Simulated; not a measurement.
**C2H5FOS: vertical energies of changing the electron count from a Python script**

What does it cost to change the electron count of C2H5FOS? The task is vertical energies of changing the electron count, for C2H5FOS. SMILES: CSC(O)F.

All numbers are computed with the Python package of the program. Level of theory: CAM-B3LYP/def2-SVPD.

## Step 1: The system

Bond lengths: C1–S2 1.798 Å, S2–C3 1.767 Å, C3–O4 1.456 Å, C3–F5 1.353 Å, C1–H6 1.024 Å, C1–H7 1.113 Å, C1–H8 1.140 Å, C3–H9 1.125 Å, O4–H10 0.980 Å. Angles: C1–S2–C3 96.6°, S2–C1–H6 114.6°, S2–C1–H7 107.5°, S2–C1–H8 108.7°, H6–C1–H7 109.2°, H6–C1–H8 111.3°, H7–C1–H8 105.1°, S2–C3–O4 114.6°, S2–C3–F5 111.1°, S2–C3–H9 113.4°, O4–C3–F5 102.8°, O4–C3–H9 108.5°, F5–C3–H9 105.5°, C3–O4–H10 97.1°.

No structure file is read: the coordinates are typed or built in the script.

## Step 2: Script

File run_ip.py:

```python
# -*- coding: utf-8 -*-
import dft as az


def energy_of(molecule, charge=0, unpaired=0):
    calc = (
        molecule.calculation()
        .basis(gaussian="def2-SVPD")
        .functional("cam_b3lyp")
    )
    if charge:
        calc = calc.charge(charge)
    if unpaired:
        calc = calc.spin("collinear", total=unpaired)
    report = calc.run().report
    if report["published_state_doubts"]:
        print("  doubts:", report["published_state_doubts"])
    return report["free_energy_ev"]

geometry_ang = [
    ("C", (-1.3156, -0.0986, 0.929)),
    ("S", (-0.8027, -0.274, -0.7851)),
    ("C", (0.9367, -0.184, -0.4879)),
    ("O", (1.7538, -0.1212, -1.6916)),
    ("F", (1.2628, 0.9604, 0.1568)),
    ("H", (-0.9589, -0.8248, 1.5572)),
    ("H", (-2.4287, -0.1115, 0.9477)),
    ("H", (-1.0251, 0.9423, 1.2932)),
    ("H", (1.3231, -1.0165, 0.1629)),
    ("H", (1.3377, 0.6767, -2.0792)),
]
system = az.Crystal.molecule()
for symbol, xyz in geometry_ang:
    system = system.atom(symbol, xyz)

parent = energy_of(system, 0, 0)
cation = energy_of(system, 1, 1)
print(f"E(N)   = {parent:.5f} eV")
print(f"E(N-1) = {cation:.5f} eV  (1 unpaired)")
print(f"vertical ionisation energy {cation - parent:.3f} eV")
anion = energy_of(system, -1, 1)
print(f"E(N+1) = {anion:.5f} eV  (1 unpaired)")
print(f"vertical electron affinity {parent - anion:.3f} eV" + ("" if anion < parent else " (unbound in this basis)"))
print(f"fundamental gap IP - EA = {cation + anion - 2 * parent:.3f} eV")
```

## Step 3: The calls as engine input

The engine receives this input (first run):

```yaml
crystal:
  periodic: [false, false, false]
  atoms:
    - { symbol: C, position_ang: [-1.3156, -0.0986, 0.929] }
    - { symbol: S, position_ang: [-0.8027, -0.274, -0.7851] }
    - { symbol: C, position_ang: [0.9367, -0.184, -0.4879] }
    - { symbol: O, position_ang: [1.7538, -0.1212, -1.6916] }
    - { symbol: F, position_ang: [1.2628, 0.9604, 0.1568] }
    - { symbol: H, position_ang: [-0.9589, -0.8248, 1.5572] }
    - { symbol: H, position_ang: [-2.4287, -0.1115, 0.9477] }
    - { symbol: H, position_ang: [-1.0251, 0.9423, 1.2932] }
    - { symbol: H, position_ang: [1.3231, -1.0165, 0.1629] }
    - { symbol: H, position_ang: [1.3377, 0.6767, -2.0792] }
basis:
  gaussian:
    orbitals: def2-SVPD
hamiltonian:
  xc: cam_b3lyp
```

## Step 4: Running it

Run with:

```bash
python run_ip.py
```

What it wrote:

```text
E(N)   = -17744.03211 eV
E(N-1) = -17734.34135 eV  (1 unpaired)
vertical ionisation energy 9.691 eV
E(N+1) = -17742.63024 eV  (1 unpaired)
vertical electron affinity -1.402 eV (unbound in this basis)
fundamental gap IP - EA = 11.093 eV
```

It took 78 s on 1 thread of Arm Neoverse V1, shared host; peak memory 0.85 GiB.

## Step 5: Inputs of later runs

The engine's inputs for the other runs:

Run 2, against run 1:

```diff
@@ -18,0 +19,4 @@
+magnetization:
+  spin_polarized: true
+  initial_magnetization: 1.0
+total_charge: 1.0
```

Run 3, against run 1:

```diff
@@ -18,0 +19,4 @@
+magnetization:
+  spin_polarized: true
+  initial_magnetization: 1.0
+total_charge: -1.0
```

## Step 6: What each run gave

One row for each of the 3 runs:

```
run              system  unpaired or total moment  energy (eV)  <S²>  SCF cycles  CPU time (s)
  1             C2H5FOS                   not set  -17744.0321  0.00          17           7.1
  2  C2H5FOS, charge +1                         1  -17734.3413  0.75          23            17
  3  C2H5FOS, charge -1                         1  -17742.6302  0.75          50            54
```

Totals carry meaning only in balanced differences at one level of theory.

## Step 7: What came out

```
                  quantity      value
vertical ionisation energy   9.691 eV
vertical electron affinity  -1.402 eV
             runs compared          3
```

**Reading.** The ionisation energy is a difference of two total energies at the neutral geometry. The added electron isn't bound in this basis, so the negative affinity reflects the basis as much as the molecule. At this unrelaxed geometry removing an electron costs 9.69 eV and an added one is unbound in this basis (by 1.40 eV). What to keep in mind:
- The geometry is a force-field or estimated start, not a minimum of this method, and the basis set is short of its limit. All parts are taken at fixed geometry, without zero-point energy. At an unrelaxed start these energies can be a whole eV from those at the minimum, and a small affinity can change sign.
- A negative electron affinity means that the anion is unbound here; its size hangs on the basis and tends to about zero as the basis grows, and so does its part in any gap built on it.
